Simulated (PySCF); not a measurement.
A species of formula C5H8O has this rotational fingerprint, computed with PBE0/def2-SVPD in PySCF (dipole) on a GFN2-xTB geometry, gas phase:

* Rotational constants: A = 8261, B = 1884, C = 1664 MHz
* Dipole components: |μa| = 1.03 D, |μb| = 0.73 D, |μc| = 0.37 D
* Inertial defect: -25.75 u·Å²
* κ: -0.93

Problem. Which candidate fits, each taken in the one conformer that was computed?
A. `[CH3:1][O:2][C@:3]12[CH2:4][C@H:5]1[CH2:6]2` with C1–O2–C3–C4 -92°
B. `[OH:1][CH2:2][C@@H:3]1[C@H:4]2[CH2:5][C@@H:6]12` with H–O1–C2–C3 -55°, O1–C2–C3–C4 158°
C. `[CH2:1]=[C:2]=[CH:3][CH2:4][O:5][CH3:6]` with C2–C3–C4–O5 121°, C3–C4–O5–C6 -70°

Solution. C. It is C=C=CCOC, a near-prolate asymmetric top, point group C1. The candidates at the same level (rigid rotor, commonest isotopes):

| SMILES | A (MHz) | B (MHz) | C (MHz) | μa (D) | μb (D) | μc (D) | Δ (u·Å²) | point group | rotor |
| --- | --- | --- | --- | --- | --- | --- | --- | --- | --- |
| CO[C@]12C[C@H]1C2 | 7776 | 2800 | 2501 | 0.33 | 0.00 | 0.75 | -43.45 | Cs | asymmetric top |
| OC[C@@H]1[C@H]2C[C@@H]12 | 11648 | 2138 | 2013 | 1.66 | 0.11 | 1.21 | -28.72 | C1 | near-prolate asymmetric top |
| C=C=CCOC | 8261 | 1884 | 1664 | 1.03 | 0.73 | 0.37 | -25.75 | C1 | near-prolate asymmetric top |

`CO[C@]12C[C@H]1C2` has C 50 % too high; `OC[C@@H]1[C@H]2C[C@@H]12` has A 41 % too high. No structure here is proved a minimum.

Timing: 3 timed runs behind this (TDDFT PBE0/def2-SVPD; inputs of 14 atoms) needed 20 to 72 s of wall time each, on one thread of Arm Neoverse V1 or Intel Xeon at 2.5 GHz (where recorded). Some hosts were shared, so the times are rough.
